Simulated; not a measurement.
Reactions of `C=C1C=CCC1`.

Program: an electronic-structure code. Geometries: PBE0-D4/def2-TZVP. ΔE: electronic, gas phase. CCSD(T)/CBS is the MP2 limit (def2-TZVPP, def2-QZVPP) plus CCSD(T) − MP2 in def2-TZVPP, frozen cores. This one scheme is used for every species, atoms too. Functionals use def2-TZVPP. Open shells (•) are unrestricted, without spin–orbit coupling. Spin–orbit coupling would lower the free atoms: a little for C.

```tsv
reaction	r2SCAN-D4 (kJ/mol)	CCSD/CBS(def2) (kJ/mol)	ωB97M-V (kJ/mol)	PBE0-D4 (kJ/mol)
`C=C1C=CCC1` → 6 C• + 8 H•	6206	6067	6189	6260
`C=C1C=CCC1` → `CC=C=C=CC`	137	159	156	156
`C=C1C=CCC1` → `CC1C=CC=C1`	6	2	1	5
`C=C1C=CCC1` → `C1CC2=C1CC2`	278	274	263	262
`C=C1C=CCC1` → `C1=C[C@H]2C[C@H]2C1`	44	42	36	34
```

Q: Give the CCSD(T)/CBS values in the same order. (Estimate.)

A: The calculation gave: 6163, 156, 0, 271, 43 kJ/mol.

Largest T1 diagnostic: 0.013, for `CC=C=C=CC`.

Wall times of runs on species here: CCSD(T)/def2-TZVPP single point (5 runs), 16 s to 24 min each. They ran on 2 to 4 threads of various AMD EPYC, Arm Neoverse and Intel Xeon processors, plus one NVIDIA H100 GPU for one of the runs. Shared hosts and GPUs; development build.
